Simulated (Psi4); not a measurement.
# H2S2 (SMILES SS): revPBE/def2-TZVPP

Aim: the energy change on altering one bond length of H2S2 at revPBE/def2-TZVPP, from 2 runs. The job is set up through a Python script.

Program for the calculation: Psi4 1.11.

1 further run of the same task is left out (it didn't finish).

## Step 1: The structure to begin with

H2S2: 4 atoms, total charge 0, spin state singlet. SMILES: `SS`. Geometry: relaxed at PBE0-D4/def2-TZVP.

Bond lengths: S1–S2 2.046 Å, S1–H3 1.347 Å, S2–H4 1.347 Å. Angles: S1–S2–H4 98.6°, S2–S1–H3 98.6°.

## Step 2: Energy and forces at revPBE/def2-TZVPP

The input, h2s2.xyz:

```xyz
4
H2S2
S      0.784480    -0.789210     0.166690
S      0.060220     1.121560     0.067360
H     -0.225420    -1.352590     0.856880
H     -0.619290     1.020250    -1.090950
```

The input, h2s2.py:

```python
import psi4

psi4.set_memory('2200 MB')
psi4.set_num_threads(1)
psi4.set_output_file('output.dat', False)

with open('h2s2.xyz') as f:
    atoms = ''.join(f.readlines()[2:])
m = psi4.geometry('0 1\n' + atoms + 'symmetry c1')

psi4.set_options({
    'puream': True,
    'e_convergence': 1e-09,
    'd_convergence': 1e-08,
    'scf_type': 'pk',
    'dft_radial_points': 99,
    'dft_spherical_points': 590,
})

energy_value, wavefunction = psi4.gradient('revpbe/def2-TZVPP', return_wfn=True)
psi4.oeprop(wavefunction, 'QUADRUPOLE', 'MAYER_INDICES', 'MULLIKEN_CHARGES')
print('gradient / Eh bohr^-1')
print(energy_value.np.round(6))
print(f'energy = {wavefunction.energy():.10f} Eh')
```

Run with:

```
$ python h2s2.py
```

output.dat, cut to the lines that bear on the results:

```text
[...]
  Running in c1 symmetry.
[...]
  Nuclear repulsion =   85.443143382187586
[...]
  Multiplicity = 1
[...]
  Nalpha       = 17
  Nbeta        = 17
[...]
    Number of basis functions: 112
[...]
   @RKS iter   1:  -797.38769548053131   -5.83124e-02   4.95311e-03 ADIIS/DIIS
[...]
   @RKS iter  10:  -797.46975715117480   -4.60432e-11   4.86985e-09 DIIS
[...]
    Orbital Energies [Eh]
    ---------------------
    Doubly Occupied:
       1A    -88.088028     2A    -88.088027     3A     -7.701034
       4A     -7.700996     5A     -5.718476     6A     -5.718251
       7A     -5.713630     8A     -5.713587     9A     -5.706173
      10A     -5.706173    11A     -0.739303    12A     -0.608353
      13A     -0.415377    14A     -0.366843    15A     -0.323594
      16A     -0.230081    17A     -0.229168
[...]
  @RKS Final Energy:  -797.46975715117480
   => Energetics <=
    Nuclear Repulsion Energy =             85.4431433821875856
    One-Electron Energy =               -1271.3043924892356245
    Two-Electron Energy =                 440.3643332898929543
    DFT Exchange-Correlation Energy =     -51.9728413340197406
    Empirical Dispersion Energy =           0.0000000000000000
    VV10 Nonlocal Energy =                  0.0000000000000000
    Total Energy =                       -797.4697571511748038
[...]
  -Total Gradient:
     Atom            X                  Y                   Z
    ------   -----------------  -----------------  -----------------
       1       -0.007465830861     0.005514390715     0.002189464277
       2       -0.000147536457    -0.008510240055    -0.004296051298
       3        0.004341459635     0.003131713141    -0.003191746883
       4        0.003271488224    -0.000136031612     0.005298214430
[...]
 Multipole Moments:
 ------------------------------------------------------------------------------------
     Multipole            Electronic (a.u.)      Nuclear  (a.u.)        Total (a.u.)
 ------------------------------------------------------------------------------------
 L = 1.  Multiply by 2.5417464519 to convert [e a0] to [Debye]
 Dipole X            :          1.1194844           -1.5340099           -0.4145255
 Dipole Y            :          0.4404574           -0.6035486           -0.1630912
 Dipole Z            :          0.3102011           -0.4250601           -0.1148589
 Magnitude           :                                                    0.4600247
 L = 2.  Multiply by 1.3450342976 to convert [e a0^2] to [Debye ang]
 Quadrupole XX       :        -40.1933695           20.1282251          -20.0651444
 Quadrupole XY       :         39.3727618          -39.2902286            0.0825332
[...]
  Mulliken Charges: (a.u.)
   Center  Symbol    Alpha    Beta     Spin     Total
       1     S     8.05516  8.05516  0.00000 -0.11032
       2     S     8.05516  8.05516  0.00000 -0.11032
       3     H     0.44484  0.44484  0.00000  0.11032
       4     H     0.44484  0.44484  0.00000  0.11032
   Total alpha = 17.00000, Total beta = 17.00000, Total charge =  0.00000
  Mayer Bond Indices:
[...]
```

The script printed:

```text
gradient / Eh bohr^-1
[[-0.007466  0.005514  0.002189]
 [-0.000148 -0.00851  -0.004296]
 [ 0.004341  0.003132 -0.003192]
 [ 0.003271 -0.000136  0.005298]]
energy = -797.4697571512 Eh
```

It took 12 s on 1 thread of Intel Xeon 6975P-C (Granite Rapids), shared host; peak memory 0.8 GiB.

## Step 3: The distorted shape, same level

The input, job.py:

```python
import psi4

psi4.set_memory(2200000000)
psi4.set_num_threads(1)
psi4.core.set_output_file('output.dat', False)

m = psi4.geometry("""
S      1.328082    -0.708163     1.093327
S      0.603822     1.202607     0.993997
H      0.318182    -1.271543     1.783517
H     -0.619290     1.020250    -1.090950
units angstrom
symmetry c1
""")

options = {'basis': 'def2-TZVPP', 'reference': 'rks', 'puream': True, 'e_convergence': 1e-09, 'd_convergence': 1e-08, 'scf_type': 'pk', 'dft_radial_points': 99, 'dft_spherical_points': 590}
psi4.set_options(options)

e, wfn = psi4.gradient("REVPBE", return_wfn=True)
psi4.oeprop(wfn, "DIPOLE", "LOWDIN_CHARGES", "MULLIKEN_CHARGES", title="REVPBE")
print('gradient / Eh bohr^-1')
print(e.np.round(6))
print(f'energy = {wfn.energy():.10f} Eh')
```

Run with:

```
$ python job.py
```

output.dat, cut to the lines that bear on the results:

```text
[...]
  Running in c1 symmetry.
[...]
  Nuclear repulsion =   81.868102922887644
[...]
  Multiplicity = 1
[...]
  Nalpha       = 17
  Nbeta        = 17
[...]
    Number of basis functions: 112
[...]
   @RKS iter   1:  -797.21238375381881   -9.63691e-02   5.47868e-03 DIIS/ADIIS
[...]
   @RKS iter  15:  -797.36644471175020   -2.22826e-11   3.65641e-09 DIIS
[...]
    Orbital Energies [Eh]
    ---------------------
    Doubly Occupied:
       1A    -88.116443     2A    -88.110244     3A     -7.728053
       4A     -7.718142     5A     -5.744292     6A     -5.740007
       7A     -5.735426     8A     -5.735246     9A     -5.733647
      10A     -5.722329    11A     -0.741533    12A     -0.591536
      13A     -0.404641    14A     -0.341191    15A     -0.314869
      16A     -0.231993    17A     -0.228986
[...]
  @RKS Final Energy:  -797.36644471175020
   => Energetics <=
    Nuclear Repulsion Energy =             81.8681029228876440
    One-Electron Energy =               -1263.7127731101468271
    Two-Electron Energy =                 436.2903975131978882
    DFT Exchange-Correlation Energy =     -51.8121720376888035
    Empirical Dispersion Energy =           0.0000000000000000
    VV10 Nonlocal Energy =                  0.0000000000000000
    Total Energy =                       -797.3664447117502050
[...]
  -Total Gradient:
     Atom            X                  Y                   Z
    ------   -----------------  -----------------  -----------------
       1       -0.001490620856    -0.018306457662    -0.000215100213
       2        0.015334849514     0.020530628181     0.038604033163
       3        0.005059115863     0.004605481586    -0.003772930653
       4       -0.018904665065    -0.006830328327    -0.034616286291
[...]
 Multipole Moments:
 ------------------------------------------------------------------------------------
     Multipole            Electronic (a.u.)      Nuclear  (a.u.)        Total (a.u.)
 ------------------------------------------------------------------------------------
 L = 1.  Multiply by 2.5417464519 to convert [e a0] to [Debye]
 Dipole X            :          1.9786848           -2.0276087           -0.0489239
 Dipole Y            :          0.1514847           -0.6771405           -0.5256558
 Dipole Z            :          1.5814588           -1.2664605            0.3149983
 Magnitude           :                                                    0.6147614
[...]
```

Standard output:

```text
gradient / Eh bohr^-1
[[-0.001491 -0.018306 -0.000215]
 [ 0.015335  0.020531  0.038604]
 [ 0.005059  0.004605 -0.003773]
 [-0.018905 -0.00683  -0.034616]]
energy = -797.3664447118 Eh
```

It took 14 s on 1 thread of Intel Xeon 6975P-C (Granite Rapids), shared host; peak memory 0.79 GiB.

## Step 4: What came out

Level: revPBE/def2-TZVPP.

| quantity | value |
| --- | --- |
| first shape: total energy | -797.46976 Eh |
| first shape: dipole moment | 1.17 D |
| first shape: HOMO energy | -6.24 eV |
| first shape: LUMO energy | -1.83 eV |
| first shape: HOMO–LUMO gap | 4.41 eV |
| first shape: largest force on an atom | 0.490 eV/Å |
| distorted shape: total energy | -797.36644 Eh |
| distorted shape: dipole moment | 1.56 D |
| distorted shape: HOMO energy | -6.23 eV |
| distorted shape: LUMO energy | -4.58 eV |
| distorted shape: HOMO–LUMO gap | 1.65 eV |
| distorted shape: largest force on an atom | 2.383 eV/Å |
| energy change with the S2–H4 bond stretched from 1.347 to 2.424 Å | 2.811 eV |

**Reading.** One bond (distorted shape) is far stretched, which a spin-restricted single reference describes badly; a broken-symmetry solution may lie lower. With the S2–H4 bond stretched from 1.347 to 2.424 Å the energy rises by 2.81 eV (271 kJ/mol). The first shape isn't relaxed at this level, so the change isn't measured from a minimum. A restricted reference can't describe the breaking bond well at this length. The largest force (first shape) is 0.49 eV/Å: the shape isn't a stationary point for this species at this level.
